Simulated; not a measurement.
SH, multiplicity 2 (the spin of the measured ground state), most abundant isotopes (1.0078 and 31.9721 u). Constants from fifth-degree fits in 1/R to seven points on the lowest solution found; no spin–orbit coupling, no relativity up to Kr; ω_e x_e and α_e move by some per cent with the fit.

Frozen-core correlation.

The values were computed with an electronic-structure code (Gaussian orbitals).

Total energies (hartree; each atom in its lowest state at that level) and vibrational constants (cm⁻¹):

```
level               E(SH) at r_e       E(H)         E(S)   ω_e  ω_e x_e
------------------  ------------  ---------  -----------  ----  -------
PBE/def2-TZVPP       -398.578179  -0.499616  -397.938368  2613       46
B3LYP/def2-TZVPP     -398.774924  -0.502154  -398.132399  2667       45
wB97M-V/def2-TZVPP   -398.726362  -0.494111  -398.090714  2715       43
CCSD(T)/def2-QZVPP   -398.306482  -0.499983  -397.668694  2703       49
```

Task: Work out D_e and D₀ in eV.

Result: 
D_e = E(H) + E(S) − E(molecule), times 27.2114 eV; D₀ = D_e − (ω_e/2 − ω_e x_e/4)/8065.54.
- PBE/def2-TZVPP: D_e = 3.815, zero point 0.161, D₀ = 3.654 eV
- B3LYP/def2-TZVPP: D_e = 3.820, zero point 0.164, D₀ = 3.656 eV
- wB97M-V/def2-TZVPP: D_e = 3.851, zero point 0.167, D₀ = 3.684 eV
- CCSD(T)/def2-QZVPP: D_e = 3.750, zero point 0.166, D₀ = 3.584 eV
No counterpoise correction is made.

The program is a quantum-chemistry and plane-wave code.
